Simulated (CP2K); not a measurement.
# SVWN5/def2-TZVPP run of SiH3F (SMILES F[SiH3])

What is the energy change on altering one bond length of SiH3F at SVWN5/def2-TZVPP? 

The calculation is run with CP2K 2026.2.

5 further runs of the same task are left out: 3 that didn't finish, 2 set aside as unsound or not needed.

**1. The system as given**

The species is SiH3F (5 atoms), meant as a singlet with charge 0. SMILES: `F[SiH3]`. The shape is that of a PBE0-D4/def2-TZVP optimisation.

Bond lengths: F1–Si2 1.600 Å, Si2–H3 1.482 Å, Si2–H4 1.482 Å, Si2–H5 1.482 Å. Angles: F1–Si2–H3 108.3°, F1–Si2–H4 108.3°, F1–Si2–H5 108.3°, H3–Si2–H4 110.6°, H3–Si2–H5 110.6°, H4–Si2–H5 110.6°.

**2. A single-point energy at SVWN5/def2-TZVPP**

The input, gas.inp:

```
&GLOBAL
    PROJECT_NAME gas
    RUN_TYPE ENERGY
    PRINT_LEVEL MEDIUM
&END GLOBAL

&FORCE_EVAL
    METHOD Quickstep
    &DFT
        BASIS_SET_FILE_NAME ./def2_tzvpp.basis
        POTENTIAL_FILE_NAME POTENTIAL
        CHARGE 0
        MULTIPLICITY 1
        &QS
            METHOD GAPW
            EPS_DEFAULT 1.0E-10
        &END QS
        &MGRID
            CUTOFF 280
            REL_CUTOFF 50
            NGRIDS 4
        &END MGRID
        &POISSON
            PERIODIC NONE
            POISSON_SOLVER MULTIPOLE
        &END POISSON
        &SCF
            SCF_GUESS ATOMIC
            EPS_SCF 1.0E-07
            MAX_SCF 80
            ADDED_MOS 5
            &DIAGONALIZATION
                ALGORITHM STANDARD
            &END DIAGONALIZATION
            &MIXING
                METHOD DIRECT_P_MIXING
                ALPHA 0.4
            &END MIXING
        &END SCF
        &XC
            &XC_FUNCTIONAL
                &LDA_X
                &END LDA_X
                &LDA_C_VWN
                &END LDA_C_VWN
            &END XC_FUNCTIONAL
        &END XC
        &PRINT
            &MOMENTS
                PERIODIC F
                REFERENCE COM
                MAX_MOMENT 1
            &END MOMENTS
            &MO ON
                ENERGIES T
                OCCUPATION_NUMBERS T
                NDIGITS 6
                &EACH
                    QS_SCF 0
                &END EACH
                ADD_LAST NUMERIC
            &END MO
            &LOWDIN ON
            &END LOWDIN
            &HIRSHFELD OFF
            &END HIRSHFELD
            &MO_MOLDEN ON
                NDIGITS 8
            &END MO_MOLDEN
        &END PRINT
    &END DFT
    &SUBSYS
        &CELL
            ABC [angstrom] 9.2 9.4 9.3
            PERIODIC NONE
        &END CELL
        &COORD
            UNIT bohr
            F     -2.4086449     0.3076474     1.6213850
            Si     0.0818251    -0.0364717    -0.0580146
            H     -0.6950413    -0.3639613    -2.7281976
            H      1.4524435    -2.3014974     0.8534003
            H      1.6639039     2.2551992     0.2331922
        &END COORD
        &TOPOLOGY
            &CENTER_COORDINATES
            &END CENTER_COORDINATES
        &END TOPOLOGY
        &KIND F
            BASIS_SET def2-TZVPP
            POTENTIAL ALL
            LEBEDEV_GRID 194
            RADIAL_GRID 100
        &END KIND
        &KIND Si
            BASIS_SET def2-TZVPP
            POTENTIAL ALL
            LEBEDEV_GRID 194
            RADIAL_GRID 100
        &END KIND
        &KIND H
            BASIS_SET def2-TZVPP
            POTENTIAL ALL
            LEBEDEV_GRID 194
            RADIAL_GRID 100
        &END KIND
    &END SUBSYS
&END FORCE_EVAL
```

Started as:

```
$ OMP_NUM_THREADS=1 cp2k.psmp -i gas.inp -o gas.out
```

Standard output:

```text
CP2K| version string:                                       CP2K version 2026.2
[...]
 GLOBAL| Method name                                                        CP2K
[...]
 GLOBAL| Run type                                                         ENERGY
[...]
 DFT| Spin restricted Kohn-Sham (RKS) calculation                            RKS
 DFT| Multiplicity                                                             1
[...]
 DFT| Charge                                                                   0
[...]
 FUNCTIONAL| LDA_X:
[...]
 FUNCTIONAL| LDA_C_VWN:
[...]
 QS| Method:                                                                GAPW
[...]
 QS| Density cutoff [a.u.]:                                                140.0
[...]
 QS| Relative density cutoff [a.u.]:                                        25.0
[...]
                             - Atoms:                                          5
[...]
                             - Spherical basis functions:                    115
[...]
 Number of electrons:                                                         26
[...]
     1 P_Mix/Diag. 0.40E+00    0.5     0.41718844      -389.4872385086 -3.89E+02
[...]
    14 DIIS/Diag.  0.72E-07    0.5     0.00000006      -389.4166092503 -6.82E-13
  *** SCF run converged in    14 steps ***
[...]
  Overlap energy of the core charge distribution:               0.00000013501094
  Self energy of the core charge distribution:               -234.45521880613390
  Core Hamiltonian energy:                                   -165.03290982452512
  Hartree energy:                                              58.21177610225612
  Exchange-correlation energy:                                -10.13884280480209
[...]
                     Mulliken Population Analysis
 #  Atom  Element  Kind  Atomic population                           Net charge
       1     F        1          9.269011                             -0.269011
       2     Si       2         13.707615                              0.292385
       3     H        3          1.007101                             -0.007101
       4     H        3          1.008199                             -0.008199
       5     H        3          1.008074                             -0.008074
 # Total charge                             26.000000                 -0.000000
[...]
  Dipole moment [Debye]
    X=  0.1029994E+01 Y= -0.1417908E+00 Z= -0.6965268E+00  Total=      1.2514561
 ENERGY| Total FORCE_EVAL ( QS ) energy [hartree]           -389.416609250271165
[...]
```

Run time: 8.1 s. Hardware: 1 thread of Arm Neoverse V1, shared host; peak memory 0.46 GiB.

**3. The distorted shape**

The input, molecule.xyz:

```xyz
5

F     -0.781271     0.370764     2.553632
Si     0.536629     0.188664     1.664932
H     -0.367800    -0.192600    -1.443700
H      1.261929    -1.009936     2.147232
H      1.373829     1.401364     1.819032
```

The input, job.inp:

```
&GLOBAL
   PROJECT_NAME job
   RUN_TYPE ENERGY
   PRINT_LEVEL MEDIUM
&END GLOBAL

&FORCE_EVAL
   METHOD QUICKSTEP
   &DFT
      BASIS_SET_FILE_NAME ./def2_tzvpp.basis
      POTENTIAL_FILE_NAME POTENTIAL
      &QS
         METHOD GAPW
         EPS_DEFAULT 1.0E-10
      &END QS
      &MGRID
         CUTOFF 280
         REL_CUTOFF 50
         NGRIDS 4
      &END MGRID
      # cluster boundary conditions
      &POISSON
         PERIODIC NONE
         POISSON_SOLVER MULTIPOLE
      &END POISSON
      # self-consistent field
      &SCF
         SCF_GUESS ATOMIC
         EPS_SCF 1.0E-07
         MAX_SCF 40
         &OT
            MINIMIZER CG
            PRECONDITIONER FULL_SINGLE_INVERSE
         &END OT
         &OUTER_SCF
            EPS_SCF 1.0E-07
            MAX_SCF 10
         &END OUTER_SCF
      &END SCF
      # exchange and correlation
      &XC
         &XC_FUNCTIONAL
            &LDA_X
            &END LDA_X
            &LDA_C_VWN
            &END LDA_C_VWN
         &END XC_FUNCTIONAL
      &END XC
      # extra output
      &PRINT
         &MOMENTS
            PERIODIC F
            REFERENCE COM
            MAX_MOMENT 1
         &END MOMENTS
         &MO_CUBES
            NLUMO 3
            NHOMO -1
            WRITE_CUBE F
         &END MO_CUBES
         &LOWDIN ON
         &END LOWDIN
         &HIRSHFELD OFF
         &END HIRSHFELD
      &END PRINT
   &END DFT
   # structure
   &SUBSYS
      &CELL
         ABC 9.2 9.4 11
         PERIODIC NONE
      &END CELL
      &TOPOLOGY
         COORD_FILE_NAME molecule.xyz
         COORD_FILE_FORMAT XYZ
         &CENTER_COORDINATES
         &END CENTER_COORDINATES
      &END TOPOLOGY
      &KIND F
         BASIS_SET def2-TZVPP
         POTENTIAL ALL
         LEBEDEV_GRID 194
         RADIAL_GRID 100
      &END KIND
      &KIND Si
         BASIS_SET def2-TZVPP
         POTENTIAL ALL
         LEBEDEV_GRID 194
         RADIAL_GRID 100
      &END KIND
      &KIND H
         BASIS_SET def2-TZVPP
         POTENTIAL ALL
         LEBEDEV_GRID 194
         RADIAL_GRID 100
      &END KIND
   &END SUBSYS
&END FORCE_EVAL
```

Started as:

```
$ OMP_NUM_THREADS=1 cp2k.psmp job.inp > job.out
```

Standard output:

```text
CP2K| version string:                                       CP2K version 2026.2
[...]
 GLOBAL| Method name                                                        CP2K
[...]
 GLOBAL| Run type                                                         ENERGY
[...]
 GENERATE| WARNING:: No connections detected for Hydrogen - Atom Nr:         3 !
 GENERATE|  Preliminary Number of Bonds generated:                             0
 GENERATE|  Achieved consistency in connectivity generation.
[...]
 DFT| Spin restricted Kohn-Sham (RKS) calculation                            RKS
 DFT| Multiplicity                                                             1
[...]
 DFT| Charge                                                                   0
[...]
 FUNCTIONAL| LDA_X:
[...]
 FUNCTIONAL| LDA_C_VWN:
[...]
 QS| Method:                                                                GAPW
[...]
 QS| Density cutoff [a.u.]:                                                140.0
[...]
 QS| Relative density cutoff [a.u.]:                                        25.0
[...]
                             - Atoms:                                          5
[...]
                             - Spherical basis functions:                    115
[...]
 Number of electrons:                                                         26
[...]
     1 OT CG       0.80E-01    0.6     0.52760630      -381.5330770103 -3.82E+02
[...]
    15 OT CG       0.72E-03    0.6     0.00000009      -389.2629825488  0.00E+00
  *** SCF run converged in    15 steps ***
[...]
  Overlap energy of the core charge distribution:               0.00000010054114
  Self energy of the core charge distribution:               -234.45521880613390
  Core Hamiltonian energy:                                   -165.29741137016492
  Hartree energy:                                              58.50235934639726
  Exchange-correlation energy:                                 -9.97230535526918
[...]
                     Mulliken Population Analysis
 #  Atom  Element  Kind  Atomic population                           Net charge
       1     F        1          9.223124                             -0.223124
       2     Si       2         13.715580                              0.284420
       3     H        3          1.123949                             -0.123949
       4     H        3          0.968908                              0.031092
       5     H        3          0.968439                              0.031561
 # Total charge                             26.000000                 -0.000000
[...]
  Dipole moment [Debye]
    X=  0.1624262E+01 Y=  0.1194181E+00 Z=  0.1396124E+01  Total=      2.1451456
[...]
 HOMO - LUMO gap [eV] :    1.408101
 ENERGY| Total FORCE_EVAL ( QS ) energy [hartree]           -389.262982548847162
[...]
```

It took 4.8 min on 1 thread of Arm Neoverse V1, shared host; peak memory 0.53 GiB.

**4. Summary of results**

Level: SVWN5/def2-TZVPP.

| quantity | value |
| --- | --- |
| first shape: total energy | -389.41661 Eh |
| first shape: dipole moment | 1.25 D |
| first shape: HOMO energy | -8.33 eV |
| first shape: LUMO energy | -1.27 eV |
| first shape: HOMO–LUMO gap | 7.06 eV |
| distorted shape: total energy | -389.26298 Eh |
| distorted shape: dipole moment | 2.15 D |
| distorted shape: HOMO energy | -5.97 eV |
| distorted shape: LUMO energy | -4.57 eV |
| distorted shape: HOMO–LUMO gap | 1.41 eV |
| energy change with the Si2–H3 bond stretched from 1.482 to 3.260 Å | 4.180 eV |

In words: One bond (distorted shape) is far stretched, which a spin-restricted single reference describes badly; a broken-symmetry solution may lie lower. With the Si2–H3 bond stretched from 1.482 to 3.260 Å the energy rises by 4.18 eV (96 kcal/mol). The first shape isn't relaxed at this level, so the change isn't measured from a minimum. A restricted reference can't describe the breaking bond well at this length.
